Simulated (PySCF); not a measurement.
# One shape, several levels: [H2PO2]− (SMILES O=[PH2][O-])

We compute a comparison of 6 runs (B3LYP/STO-3G, SVWN5/STO-3G, UPBE0/STO-3G, NEVPT2(2,2)/STO-3G, CCSD(T)/STO-3G, FCI/STO-3G) of [H2PO2]−. 

The calculation is run with PySCF 2.14.0.

7 further runs of the same task are left out: 7 set aside as unsound or not needed.

**1. Starting point**

The species is [H2PO2]− (5 atoms), meant as a singlet with charge -1. As SMILES, `O=[PH2][O-]`. The P2–H5 distance was set to 3.106 Å, away from the relaxed value. At this shape a bond of the SMILES string is far longer than usual.

Bond lengths: O1–P2 1.478 Å, P2–O3 1.478 Å, P2–H4 1.412 Å. Angles: O1–P2–O3 118.5°, O1–P2–H4 110.1°, O3–P2–H4 110.1°.

**2. A single-point energy at B3LYP/STO-3G (run 1)**

Contents of run.py:

```python
from pyscf import gto, dft

mol = gto.M(
    atom='''
O       -1.083497      -0.919619       2.248887
P       -0.489757      -1.367089       0.971097
O        0.573383      -2.393819       1.009387
H       -1.507217      -1.755469       0.072757
H        0.452100       1.085290      -0.686190
''',
    charge=-1,
    verbose=3,
    basis='sto-3g',
    max_memory=1860,
)

mf = dft.RKS(mol, xc='b3lyp')
mf.conv_tol = 1e-10
mf.grids.level = 5
mf.kernel()
if not mf.converged:
    mf = mf.newton().run(mf.mo_coeff, mf.mo_occ)

e_tot = mf.e_tot
print(f'total energy: {e_tot:.8f} hartree')
```

Run with:

```bash
OMP_NUM_THREADS=1 python run.py
```

Log:

```text
converged SCF energy = -486.608044357036
total energy: -486.60804436 hartree
```

Run time: 5.4 s. Hardware: 1 thread of Arm Neoverse V1, shared host; peak memory 0.21 GiB.

**3. A single-point energy at SVWN5/STO-3G (run 2)**

Contents of mol.xyz:

```xyz
5

O     -1.083497    -0.919619     2.248887
P     -0.489757    -1.367089     0.971097
O      0.573383    -2.393819     1.009387
H     -1.507217    -1.755469     0.072757
H      0.452100     1.085290    -0.686190
```

Contents of run.py:

```python
from pyscf import gto, dft

mol = gto.M(
    atom='mol.xyz',
    basis='sto-3g',
    spin=0,
    max_memory=1860,
    verbose=4,
    charge=-1,
)

mf = dft.RKS(mol)
mf.xc = 'svwn'
mf.conv_tol = 1e-10
mf.grids.level = 5
mf.kernel()
if not mf.converged:
    mf = mf.newton().run(mf.mo_coeff, mf.mo_occ)

energy = mf.e_tot
print('E = %.10f Eh' % energy)
```

Run with:

```bash
OMP_NUM_THREADS=1 python run.py
```

Log:

```text
PySCF version 2.14.0

[... 99 lines left out ...]
converged SCF energy = -484.227590474954
E = -484.2275904750 Eh
```

Wall time 3.9 s (1 thread of Arm Neoverse V1, shared host); peak memory 0.14 GiB.

Run 3 isn't shown in full; the table further down has it.

**4. The energy at NEVPT2(2,2)/STO-3G (run 4)**

Contents of run.py:

```python
import numpy
from pyscf import gto, scf, mp, mcscf, mrpt

molecule = gto.M(
    atom='''
O     -2.047513    -1.737828     4.249781
P     -0.925507    -2.583424     1.835107
O      1.083537    -4.523662     1.907465
H     -2.848227    -3.317356     0.137491
H      0.854345     2.050901    -1.296711
''',
    charge=-1,
    spin=0,
    basis='sto-3g',
    max_memory=1860,
    unit='bohr',
    verbose=3,
)

hf = molecule.RHF()
hf.conv_tol = 1e-10
hf.kernel()
if not hf.converged:
    hf = hf.newton().run(hf.mo_coeff, hf.mo_occ)

pt = mp.MP2(scf.addons.convert_to_uhf(hf)).run()
noons, natorbs = mcscf.addons.make_natural_orbitals(pt)
print('natural occupations', numpy.round(noons[:40], 4))
cas = mcscf.CASSCF(hf, 2, 2)
cas.fix_spin_(ss=0.0)
cas.natorb = True
cas.kernel(natorbs)
e_pt2 = mrpt.NEVPT(cas).kernel()
e_final = cas.e_tot + e_pt2
print('E = %.10f Eh' % e_final)
```

Run with:

```bash
OMP_NUM_THREADS=1 python run.py
```

Log:

```text
converged SCF energy = -485.203290936292
E(UMP2) = -485.398073195541  E_corr = -0.194782259249207
E(SCS-UMP2) = -485.40441647228  E_corr = -0.201125535988619
natural occupations [2.     2.     2.     2.     1.9999 1.9999 1.9999 1.9984 1.9982 1.9922
 1.9917 1.9875 1.9782 1.972  1.9652 1.9224 1.8227 0.2733 0.0407 0.03
 0.0276]
CASSCF energy = -485.290101236554
CASCI E = -485.290101236554  E(CI) = -0.361743384893657  S^2 = 0.0000000
Sr    (-1)',   E = -0.00000000000414
Si    (+1)',   E = -0.00000000004221
Sijrs (0)  ,   E = -0.05646783643963
Sijr  (+1) ,   E = -0.04335300710790
Srsi  (-1) ,   E = -0.00548442515605
Srs   (-2) ,   E = -0.00000150628590
Sij   (+2) ,   E = -0.00125954625874
Sir   (0)' ,   E = -0.00914967450534
Nevpt2 Energy = -0.115715995799901
E = -485.4058172324 Eh
```

Run time: 1 s. Hardware: 1 thread of Arm Neoverse V1, shared host; peak memory 0.12 GiB.

Run 5 isn't shown in full; the table further down has it.

**5. A single-point energy at FCI/STO-3G (run 6)**

Contents of job.py:

```python
from pyscf import gto, mcscf
from pyscf import fci

molecule = gto.Mole()
molecule.atom = '''
O   -1.083497  -0.919619   2.248887
P   -0.489757  -1.367089   0.971097
O    0.573383  -2.393819   1.009387
H   -1.507217  -1.755469   0.072757
H    0.452100   1.085290  -0.686190
'''
molecule.basis = 'sto-3g'
molecule.charge = -1
molecule.verbose = 3
molecule.max_memory = 1860
molecule.build()

mf = molecule.RHF()
mf.conv_tol = 1e-10
mf.kernel()
if not mf.converged:
    mf = mf.newton().run(mf.mo_coeff, mf.mo_occ)

cas = mcscf.CASCI(mf, mf.mo_coeff.shape[-1] - 7, (molecule.nelec[0] - 7, molecule.nelec[1] - 7))  # full CI above the frozen core
cas.fcisolver = fci.direct_spin0.FCI(molecule)  # even spin states alone
cas.kernel()
print('<S^2> = %.4f' % cas.fcisolver.spin_square(cas.ci, cas.ncas, cas.nelecas)[0])
e_tot = cas.e_tot
print('Final energy', e_tot)
```

Run with:

```bash
OMP_NUM_THREADS=1 python job.py
```

Log:

```text
converged SCF energy = -485.203290853765
CASCI E = -485.433222827509  E(CI) = -73.9838118117781  S^2 = 0.0000000
<S^2> = 0.0000
Final energy -485.43322282750944
```

Wall time 41 s (1 thread of Arm Neoverse V1, shared host); peak memory 0.34 GiB.

**6. Overview of the runs**

| run | level | follow instability | integration grid | energy (Eh) | HOMO energy (eV) | LUMO energy (eV) | HOMO–LUMO gap (eV) | wall time |
| --- | --- | --- | --- | --- | --- | --- | --- | --- |
| 1 | B3LYP/STO-3G | – | 5 | -486.608044 | 5.94 | 7.86 | 1.92 | 5.4 s |
| 2 | SVWN5/STO-3G | – | 5 | -484.227590 | 6.90 | 7.88 | 0.98 | 3.9 s |
| 3 | UPBE0/STO-3G | yes | 5 | -486.358185 | 6.22 | 8.35 | 2.13 | 44 s |
| 4 | NEVPT2(2,2)/STO-3G | – | – | -485.405817 | 4.17 | 10.20 | 6.03 | 1 s |
| 5 | CCSD(T)/STO-3G | – | – | -485.433818 | 4.17 | 10.20 | 6.03 | 0.93 s |
| 6 | FCI/STO-3G | – | – | -485.433223 | 4.17 | 10.20 | 6.03 | 41 s |

**7. What came out**

| quantity | value |
| --- | --- |
| run 6: total energy | -485.43322 Eh |
| run 6: HOMO energy (Hartree–Fock orbitals) | 4.17 eV |
| run 6: LUMO energy (Hartree–Fock orbitals) | 10.20 eV |
| run 6: HOMO–LUMO gap (to an unbound level, set by the basis) | 6.03 eV |
| run 6: correlation energy (7 core orbitals frozen) | -229.9 mEh |

**Reading.** Against full CI in this basis: CCSD(T) -0.6 mEh. Over runs 1, 2, 3 the HOMO–LUMO gap runs from 0.98 eV (SVWN5/STO-3G) to 2.13 eV (UPBE0/STO-3G). The empty levels of an anion lie above zero and hang on the basis. Totals of different functionals can't be ranked against each other. In runs 1, 2, 3, 4, 5, 6 the HOMO lies above zero, so the outermost electron may be held by the basis alone. In run 5 the T1 diagnostic is large, so a single reference may not serve. In runs 1, 2, 3, 4, 5, 6 the basis is minimal, so the values are rough. Spin contamination of the reference: run 3 ⟨S²⟩ = 0.60. Where it is this large, the reference is a mixture of spin states, and values that rest on it are in doubt. All runs together took 96 s, the longest 44 s.
